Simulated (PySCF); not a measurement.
Constitutional and geometric isomers with formula C4H6. Isolated molecules, 0 K electronic values unless said otherwise. One relaxed conformer stands for each flexible species; it need not be the lowest. Strings in code marks are SMILES.

Calculation: PySCF with B3LYP-D3(BJ)/def2-TZVP. All candidates: neutral, multiplicity 1. B3LYP has the VWN-RPA correlation part, as in Gaussian. 

The LUMO is 0.23 eV, the HOMO is -6.94 eV and the HOMO–LUMO gap is 7.17 eV.

### Question
Say which member has these values.
A) `C1=CCC1`
B) `CC#CC`
C) `C1[C@H]2C[C@@H]12`
D) `C#CCC`

### Answer
A, `C1=CCC1`. The others give `CC#CC`: 1.06 eV, -6.91 eV, 7.97 eV; `C#CCC`: 0.65 eV, -7.44 eV, 8.10 eV; `C1[C@H]2C[C@@H]12`: 1.45 eV, -6.79 eV, 8.24 eV
